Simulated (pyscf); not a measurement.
A first-order saddle from PySCF, ωB97X-D3(BJ)/def2-SVP:

```xyz
10

O      0.3887    -1.2219     0.4360
Ga    -1.2818    -1.0844     0.9671
O     -2.8914    -0.5414     1.1485
H     -2.2454     0.2384     0.2874
C      0.3551    -0.0652    -0.4677
C     -1.0351     0.6379    -0.4823
H      1.1459     0.6240    -0.1314
H      0.6232    -0.4364    -1.4695
H     -0.9435     1.6834    -0.1498
H     -1.4589     0.6362    -1.4983
```

Surface: singlet, charge 0. Lowest wavenumbers (cm⁻¹): 1804i, 3, 164, 273, 434.

**Question.** Which two sides does it connect, and which bonds change?

**Answer.** C₂H₅GaO₂ (SMILES [OH][Ga]1[CH2]C[O]1) <-> H₃C–CH₂–O–Ga=O (SMILES CC[O][Ga]=[O]), a rearrangement read from left to right: C–Ga, H–O broken and C–H formed. At ωB97M-D3(BJ)/def2-TZVP it lies +3.11 eV from the left side and +1.97 eV from the right (each side as separated species at their lowest minima found). At the saddle there is also a short Ga–H contact that neither side keeps. This saddle turned up in a search for another step; its sides and bond changes are read from the two ends of the descent. The same reactants have a lower exit, to O=Ga–OH + H₂C=CH₂ (barrier +1.94 eV at ωB97M-D3(BJ)/def2-TZVP, against +3.11 eV here). cyclic C₂H₅GaO₂ (SMILES [OH][Ga]1[CH2]C[O]1) is a four-membered ring with ordinary covalent Ga–C and Ga–O bonds. cyclic C₂H₅GaO₂ (SMILES [OH][Ga]1[CH2]C[O]1) lies 0.50 eV over its isomer H₂C=CH–Ga(OH)–OH (electronic energy, ωB97M-D3(BJ)/def2-TZVP). H₃C–CH₂–O–Ga=O lies 1.64 eV over its isomer H₂C=CH–Ga(OH)–OH (electronic energy, ωB97M-D3(BJ)/def2-TZVP). This is the saddle that the search found; another between the same sides may lie lower. Elements up to Kr have no core potential and no relativistic terms here.
